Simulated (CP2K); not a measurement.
# C2H3Cl2F (1,1-dichloro-1-fluoroethane) at PBE0/TZV2P-MOLOPT-PBE0-GTH (core potential)

What is the energy change on altering one bond length of C2H3Cl2F (1,1-dichloro-1-fluoroethane) at PBE0/TZV2P-MOLOPT-PBE0-GTH (core potential)? 

The results are computed with CP2K 2026.2.

2 further runs of the same task are left out: 1 that didn't finish, 1 set aside as unsound or not needed.

**1. Starting point**

C2H3Cl2F has 8 atoms, charge 0, and is taken as a singlet. As SMILES, `CC(F)(Cl)Cl`. The coordinates come from a PBE0-D4/def2-TZVP relaxation.

Bond lengths: C1–C2 1.502 Å, C2–F3 1.348 Å, C2–Cl4 1.776 Å, C2–Cl5 1.776 Å, C1–H6 1.091 Å, C1–H7 1.091 Å, C1–H8 1.088 Å. Some angles: C1–C2–F3 110.1°, C1–C2–Cl4 111.1°, C1–C2–Cl5 111.1°, F3–C2–Cl4 107.6°, F3–C2–Cl5 107.6°, Cl4–C2–Cl5 109.3°, C2–C1–H6 108.9°, C2–C1–H7 108.9°, C2–C1–H8 110.1°, H6–C1–H7 109.8°.

**2. The energy at PBE0/TZV2P-MOLOPT-PBE0-GTH (core potential)**

File molecule.xyz:

```xyz
8

C     -0.133500    -0.505900     0.646300
C      0.199400     0.391300    -0.511300
F      1.523600     0.643200    -0.537400
Cl    -0.232400    -0.372700    -2.055900
Cl    -0.641100     1.950200    -0.373000
H      0.163400    -0.011800     1.572000
H      0.414900    -1.442000     0.535900
H     -1.202100    -0.709300     0.667600
```

File mol.inp:

```
&GLOBAL
    PROJECT mol
    RUN_TYPE ENERGY
    PRINT_LEVEL MEDIUM
&END

&FORCE_EVAL
    METHOD QUICKSTEP
    &DFT
        BASIS_SET_FILE_NAME BASIS_MOLOPT_UZH
        BASIS_SET_FILE_NAME BASIS_ADMM_UZH
        POTENTIAL_FILE_NAME POTENTIAL_UZH
        &QS
            METHOD GPW
            EPS_DEFAULT 1.0E-10
        &END
        &MGRID
            CUTOFF 400
            REL_CUTOFF 50
            NGRIDS 4
        &END
        &POISSON
            PERIODIC NONE
            POISSON_SOLVER MULTIPOLE
        &END
        &SCF
            SCF_GUESS ATOMIC
            EPS_SCF 1.0E-06
            MAX_SCF 50
            &OT
                MINIMIZER DIIS
                PRECONDITIONER FULL_ALL
            &END
            &OUTER_SCF
                EPS_SCF 1.0E-06
                MAX_SCF 8
            &END
        &END
        &XC
            &XC_FUNCTIONAL
                &PBE
                    SCALE_X 0.75
                    SCALE_C 1.0
                &END
            &END
            &HF
                FRACTION 0.25
                &SCREENING
                    EPS_SCHWARZ 1.0E-09
                &END
                &MEMORY
                    MAX_MEMORY 1050
                &END
            &END
        &END
        &AUXILIARY_DENSITY_MATRIX_METHOD
            ADMM_TYPE ADMMS
            EXCH_CORRECTION_FUNC PBEX
        &END
        &PRINT
            &MOMENTS
                PERIODIC F
                REFERENCE COM
                MAX_MOMENT 1
            &END
            &MO_CUBES
                NLUMO 5
                NHOMO -1
                WRITE_CUBE F
            &END
            &HIRSHFELD OFF
            &END
        &END
    &END
    &SUBSYS
        &CELL
            ABC 9.7 10.4 10.6
            PERIODIC NONE
        &END
        &TOPOLOGY
            COORD_FILE_NAME molecule.xyz
            COORD_FILE_FORMAT XYZ
            &CENTER_COORDINATES
            &END
        &END
        &KIND C
            BASIS_SET ORB TZV2P-MOLOPT-PBE0-GTH-q4
            BASIS_SET AUX_FIT admm-tzp-q4
            POTENTIAL GTH-PBE0-q4
        &END
        &KIND F
            BASIS_SET ORB TZV2P-MOLOPT-PBE0-GTH-q7
            BASIS_SET AUX_FIT admm-tzp-q7
            POTENTIAL GTH-PBE0-q7
        &END
        &KIND Cl
            BASIS_SET ORB TZV2P-MOLOPT-PBE0-GTH-q7
            BASIS_SET AUX_FIT admm-tzp-q7
            POTENTIAL GTH-PBE0-q7
        &END
        &KIND H
            BASIS_SET ORB TZV2P-MOLOPT-PBE0-GTH-q1
            BASIS_SET AUX_FIT admm-tzp-q1
            POTENTIAL GTH-PBE0-q1
        &END
    &END
&END
```

Started as:

```
$ OMP_NUM_THREADS=1 cp2k.psmp -i mol.inp -o mol.out
```

The log of the run:

```text
CP2K| version string:                                       CP2K version 2026.2
[...]
 GLOBAL| Method name                                                        CP2K
[...]
 GLOBAL| Run type                                                         ENERGY
[...]
 DFT| Spin restricted Kohn-Sham (RKS) calculation                            RKS
 DFT| Multiplicity                                                             1
[...]
 DFT| Charge                                                                   0
[...]
 FUNCTIONAL| PBE:
 QS| Method:                                                                 GPW
[...]
 QS| Density cutoff [a.u.]:                                                200.0
[...]
 QS| Relative density cutoff [a.u.]:                                        25.0
[...]
                             - Atoms:                                          8
[...]
                             - Spherical basis functions:                    187
[...]
 Number of electrons:                                                         32
[...]
     1 OT DIIS     0.15E+00    4.6     0.12781772       -63.8012115368 -6.38E+01
[...]
     4 OT DIIS     0.15E+00    2.5     0.00000027       -67.3616523416 -4.64E-10
  *** SCF run converged in     4 steps ***
[...]
  Overlap energy of the core charge distribution:               0.00000109920834
  Self energy of the core charge distribution:               -163.29365686657999
  Core Hamiltonian energy:                                     43.34587243412489
  Hartree energy:                                              67.61016531112260
  Exchange-correlation energy:                                -11.57568570502291
  Hartree-Fock Exchange energy:                                -3.44834861442999
  Total energy:                                               -67.36165234157707
[...]
                     Mulliken Population Analysis
 #  Atom  Element  Kind  Atomic population                           Net charge
       1     C        1          4.090911                             -0.090911
       2     C        1          3.618991                              0.381009
       3     F        2          7.178584                             -0.178584
       4     Cl       3          7.177915                             -0.177915
       5     Cl       3          7.177804                             -0.177804
       6     H        4          0.918843                              0.081157
       7     H        4          0.919109                              0.080891
       8     H        4          0.917842                              0.082158
 # Total charge                             32.000000                  0.000000
[...]
  Dipole moment [Debye]
    X= -0.5653158E+00 Y= -0.1216323E+01 Z=  0.1544083E+01  Total=      2.0452915
[...]
 HOMO - LUMO gap [eV] :    8.627211
 ENERGY| Total FORCE_EVAL ( QS ) energy [hartree]            -67.361652341577070
[...]
```

Wall time 2.4 min (1 thread of Arm Neoverse V1, shared host); peak memory 0.97 GiB.

**3. The distorted shape**

File mol.inp:

```
&GLOBAL
    PROJECT mol
    RUN_TYPE ENERGY
    PRINT_LEVEL MEDIUM
&END GLOBAL
&FORCE_EVAL
    METHOD QUICKSTEP
    &DFT
        BASIS_SET_FILE_NAME BASIS_MOLOPT_UZH
        BASIS_SET_FILE_NAME BASIS_ADMM_UZH
        POTENTIAL_FILE_NAME POTENTIAL_UZH
        &QS
            METHOD GPW
            EPS_DEFAULT 1.0E-10
        &END QS
        &MGRID
            CUTOFF 400
            REL_CUTOFF 50
            NGRIDS 4
        &END MGRID
        &POISSON
            PERIODIC NONE
            POISSON_SOLVER MULTIPOLE
        &END POISSON
        &SCF
            SCF_GUESS ATOMIC
            EPS_SCF 1.0E-06
            MAX_SCF 40
            &OT
                MINIMIZER DIIS
                PRECONDITIONER FULL_SINGLE_INVERSE
            &END OT
            &OUTER_SCF
                EPS_SCF 1.0E-06
                MAX_SCF 8
            &END OUTER_SCF
        &END SCF
        &XC
            &XC_FUNCTIONAL
                &PBE
                    SCALE_X 0.75
                    SCALE_C 1.0
                &END PBE
            &END XC_FUNCTIONAL
            &HF
                FRACTION 0.25
                &SCREENING
                    EPS_SCHWARZ 1.0E-09
                &END SCREENING
                &MEMORY
                    MAX_MEMORY 1050
                &END MEMORY
            &END HF
        &END XC
        &AUXILIARY_DENSITY_MATRIX_METHOD
            ADMM_TYPE ADMMS
            EXCH_CORRECTION_FUNC PBEX
        &END AUXILIARY_DENSITY_MATRIX_METHOD
        &PRINT
            &MOMENTS
                PERIODIC F
                REFERENCE COM
                MAX_MOMENT 1
            &END MOMENTS
            &MO_CUBES
                NLUMO 5
                NHOMO -1
                WRITE_CUBE F
            &END MO_CUBES
            &HIRSHFELD OFF
            &END HIRSHFELD
        &END PRINT
    &END DFT
    &SUBSYS
        &CELL
            ABC 10.2 12.3 10.6
            PERIODIC NONE
        &END CELL
        &COORD
            C      0.875116    -2.376610     0.480337
            C      1.208016    -1.479410    -0.677263
            F      2.532216    -1.227510    -0.703363
            Cl     0.776216    -2.243410    -2.221863
            Cl    -0.641100     1.950200    -0.373000
            H      1.172016    -1.882510     1.406037
            H      1.423516    -3.312710     0.369937
            H     -0.193484    -2.580010     0.501637
        &END COORD
        &TOPOLOGY
            &CENTER_COORDINATES
            &END CENTER_COORDINATES
        &END TOPOLOGY
        &KIND C
            BASIS_SET ORB TZV2P-MOLOPT-PBE0-GTH-q4
            BASIS_SET AUX_FIT admm-tzp-q4
            POTENTIAL GTH-PBE0-q4
        &END KIND
        &KIND F
            BASIS_SET ORB TZV2P-MOLOPT-PBE0-GTH-q7
            BASIS_SET AUX_FIT admm-tzp-q7
            POTENTIAL GTH-PBE0-q7
        &END KIND
        &KIND Cl
            BASIS_SET ORB TZV2P-MOLOPT-PBE0-GTH-q7
            BASIS_SET AUX_FIT admm-tzp-q7
            POTENTIAL GTH-PBE0-q7
        &END KIND
        &KIND H
            BASIS_SET ORB TZV2P-MOLOPT-PBE0-GTH-q1
            BASIS_SET AUX_FIT admm-tzp-q1
            POTENTIAL GTH-PBE0-q1
        &END KIND
    &END SUBSYS
&END FORCE_EVAL
```

Started as:

```
$ OMP_NUM_THREADS=1 cp2k.psmp -i mol.inp -o mol.out
```

The log of the run, shortened:

```text
CP2K| version string:                                       CP2K version 2026.2
[...]
 GLOBAL| Method name                                                        CP2K
[...]
 GLOBAL| Run type                                                         ENERGY
[...]
 DFT| Spin restricted Kohn-Sham (RKS) calculation                            RKS
 DFT| Multiplicity                                                             1
[...]
 DFT| Charge                                                                   0
[...]
 FUNCTIONAL| PBE:
 QS| Method:                                                                 GPW
[...]
 QS| Density cutoff [a.u.]:                                                200.0
[...]
 QS| Relative density cutoff [a.u.]:                                        25.0
[...]
                             - Atoms:                                          8
[...]
                             - Spherical basis functions:                    187
[...]
 Number of electrons:                                                         32
[...]
     1 OT DIIS     0.80E-01    5.3     0.10461399       -64.1270463173 -6.41E+01
[...]
    15 OT DIIS     0.80E-01    3.2     0.00000080       -67.2012820406 -2.81E-10
  *** SCF run converged in    15 steps ***
[...]
  Overlap energy of the core charge distribution:               0.00000109627938
  Self energy of the core charge distribution:               -163.29365686657999
  Core Hamiltonian energy:                                     42.91254534125931
  Hartree energy:                                              67.97236048004019
  Exchange-correlation energy:                                -11.41586112911224
  Hartree-Fock Exchange energy:                                -3.37667096250146
  Total energy:                                               -67.20128204061479
[...]
                     Mulliken Population Analysis
 #  Atom  Element  Kind  Atomic population                           Net charge
       1     C        1          4.078159                             -0.078159
       2     C        1          3.689857                              0.310143
       3     F        2          7.108337                             -0.108337
[...]
  Dipole moment [Debye]
    X=  0.2531399E+01 Y= -0.7701656E+01 Z=  0.6038700E+00  Total=      8.1294613
[...]
 HOMO - LUMO gap [eV] :    1.414584
 ENERGY| Total FORCE_EVAL ( QS ) energy [hartree]            -67.201282040614785
[...]
```

Run time: 3 min. Hardware: 1 thread of Arm Neoverse V1, shared host; peak memory 1.1 GiB.

**4. Results**

Level: PBE0/TZV2P-MOLOPT-PBE0-GTH (core potential).

| quantity | value |
| --- | --- |
| first shape: total energy | -67.36165 Eh |
| first shape: dipole moment | 2.05 D |
| first shape: HOMO energy | -8.87 eV |
| first shape: LUMO energy | -0.24 eV |
| first shape: HOMO–LUMO gap | 8.63 eV |
| distorted shape: total energy | -67.20128 Eh |
| distorted shape: dipole moment | 8.13 D |
| distorted shape: HOMO energy | -7.31 eV |
| distorted shape: LUMO energy | -5.89 eV |
| distorted shape: HOMO–LUMO gap | 1.41 eV |
| energy change with the C2–Cl5 bond stretched from 1.776 to 3.908 Å | 4.364 eV |

One bond (distorted shape) is far stretched, which a spin-restricted single reference describes badly; a broken-symmetry solution may lie lower. With the C2–Cl5 bond stretched from 1.776 to 3.908 Å the energy rises by 4.36 eV (101 kcal/mol). A restricted reference can't describe the breaking bond well at this length.
